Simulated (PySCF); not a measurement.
Computed at ωB97X-D3(BJ)/ma-def2-TZVP // PBE0-D3(BJ)/ma-def2-SVP with PySCF (density fitting, grid level 2). The prefix ma- adds one diffuse s and one diffuse p function on all atoms but H. Zero-point energies come from unscaled PBE0-D3(BJ)/ma-def2-SVP harmonic frequencies.

Question: Rank by ionisation energy (adiabatic, 0 K with zero-point energy, eV), lowest first.
A. `C=CF` (C2H3F)
B. phosphorous nitride, `N#P` (NP)
C. propionaldehyde, `CCC=O` (C3H6O)
D. sulfur dioxide, `O=S=O` (O2S)
E. 3-bromothiophene, `Brc1ccsc1` (C4H3BrS)
F. 2,5-dihydrofuran, `C1=CCOC1` (C4H6O)

Answer: E (8.75), F (8.99), C (9.91), A (10.15), B (11.96), D (12.42).

---

These are calculated values, ωB97X-D3(BJ)/ma-def2-TZVP in PySCF (grid level 2) at geometries from PBE0-D3(BJ)/ma-def2-SVP. The prefix ma- adds one diffuse s and one diffuse p function on all atoms but H. Zero-point energies come from unscaled PBE0-D3(BJ)/ma-def2-SVP harmonic frequencies.

Problem. Rank by ionisation energy (adiabatic, 0 K with zero-point energy, eV), lowest first.
A. allyl chloride, `C=CCCl` (C3H5Cl)
B. 1,2-dichloropropane, `C[C@@H](Cl)CCl` (C3H6Cl2)
C. `C#C` (C2H2)
D. `C=CC1CCC1` (C6H10)

Solution. D (8.91), A (9.93), B (10.73), C (11.23).

Notes. `C=CC1CCC1` (C6H10): C4 and C6 are equivalent in the parent, but the relaxed radical cation is symmetry-broken (Cs to C1), which is often an artefact of the method; its spin populations, distances and adiabatic value belong to that structure.

---

## Proton affinities (298 K, kJ/mol) at the best site tried

Energies: B3LYP-D3(BJ)/def2-TZVP (PySCF, density fitting, integration grid level 2) on PBE0-D3(BJ)/def2-SVP structures. Enthalpies at 298.15 K use unscaled PBE0-D3(BJ)/def2-SVP harmonic frequencies.

```csv
molecule,value,site or products
ClCl (Cl2),555,Cl[ClH+]
FBC1CC1 (C3H6BF),616,[FH+]BC1CC1
"hydrogen sulfide, S (H2S)",714,[H3S]+
C=C(F)C(=O)O (C3H3FO2),795,C=C(F)C(O)=[OH+]
```

Gas phase, one low conformer a species, no spin-orbit coupling; the best conformer of a species may have been missed, which can turn small differences round.

Notes. `FBC1CC1` (C3H6BF): the best site listed is a halogen, a weak base; protonation of a C–C, C–H or other σ bond isn't listed and may be favoured; `FBC1CC1` (C3H6BF): protonation of a hydridic H, with loss of H₂, was not considered.

Cost: 14 timed runs behind this (inputs of 2 to 16 atoms) took 6.3 s to 68 min of wall time each (median 9.5 min), on one thread of various AMD EPYC, Arm Neoverse and Intel Xeon processors. The hosts were shared with other jobs.
